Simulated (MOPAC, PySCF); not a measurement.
C4H6, SMILES `C1=CCC1`, neutral singlet in the gas phase. 

Cartesian coordinates (Å):
SMILES: C1=CCC1
```xyz
10

C      0.3779     1.0678    -0.1469
C      1.1417    -0.0206    -0.0257
C     -0.0302    -0.9698     0.1257
C     -0.9280     0.3095    -0.0168
H      0.5948     2.1190    -0.2876
H      2.2116    -0.1850    -0.0311
H     -0.1529    -1.7065    -0.6713
H     -0.1092    -1.4799     1.0882
H     -1.5747     0.3195    -0.8969
H     -1.5310     0.5461     0.8625
```
Charge 0, multiplicity 1.

All levels are single points at this geometry (B3LYP-D3(BJ)/def2-TZVP); Pople sets use spherical d functions. Orbital energies aren't observables, and empty levels follow the basis.

B3LYP/6-311+G** in PySCF gives dipole (D) = 0.20.

**Question.** Estimate the dipole (D) from each of these levels: PBE-D3(BJ)/def2-TZVP in PySCF; TPSSh-D3(BJ)/def2-TZVP in PySCF; BP86/6-31G* in PySCF; SVWN5/6-31G* in PySCF; HF/3-21G in PySCF; HF/STO-3G in PySCF; AM1 in MOPAC; PM6 in MOPAC.

**Answer.** 
```tsv
level	dipole (D)
PBE-D3(BJ)/def2-TZVP in PySCF	0.19
TPSSh-D3(BJ)/def2-TZVP in PySCF	0.14
BP86/6-31G* in PySCF	0.16
SVWN5/6-31G* in PySCF	0.20
HF/3-21G in PySCF	0.08
HF/STO-3G in PySCF	0.05
AM1 in MOPAC	0.16
PM6 in MOPAC	0.34
```
